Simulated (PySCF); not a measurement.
Isomers of C4H5B.

All values: B3LYP/def2-SVPD (PySCF) at PBE0-D3(BJ)/def2-SVP geometries, gas phase, one conformer each. Core orbitals are frozen in the response; Δα² is half the sum of the squared differences of the principal polarisabilities.

Question: Rank by polarisability anisotropy Δα, lowest first.
A. `[CH:1]#[C:2][BH:3][CH:4]=[CH2:5]` with C2–B3–C4–C5 -1°
B. `BC#CC=C`
C. `B1C=CC=C1` (borole)
D. `C(=C/B)/C#C`

Answer: C (4.18 Å³), A (5.64 Å³), D (8.03 Å³), B (11.93 Å³).

Question: Rank by HOMO–LUMO gap, highest first.
A. borole (`B1C=CC=C1`)
B. `BC#CC=C`
C. `[CH:1]#[C:2][BH:3][CH:4]=[CH2:5]` with C2–B3–C4–C5 -1°

Answer: C (5.10 eV), B (4.65 eV), A (3.31 eV).

Question: Rank by HOMO energy, highest first.
A. `B/C=C\C#C`
B. `[CH:1]#[C:2][BH:3][CH:4]=[CH2:5]` with C2–B3–C4–C5 -1°
C. borole, `B1C=CC=C1`

Answer: C (-6.45 eV), A (-7.40 eV), B (-7.71 eV).

All values together:

```csv
SMILES,μ (D),HOMO (eV),LUMO (eV),α (Å³),Δα (Å³),ΔSCF removal energy (eV)
B/C=C\C#C,1.36,-7.40,-2.79,9.99,8.03,9.64
C#CBC=C,1.30,-7.71,-2.60,9.46,5.64,–
BC#CC=C,2.34,-7.42,-2.77,10.93,11.93,9.60
B1C=CC=C1,1.03,-6.45,-3.14,8.40,4.18,8.78
```

Conformers: `[CH:1]#[C:2][BH:3][CH:4]=[CH2:5]` with C2–B3–C4–C5 -1°.

A dash marks a removal energy that wasn't run or isn't settled.

Cost: 4 timed runs behind this (TDDFT B3LYP/def2-SVPD; inputs of 10 atoms) needed 49 s to 1.7 min of wall time each, on one thread (processor not recorded).
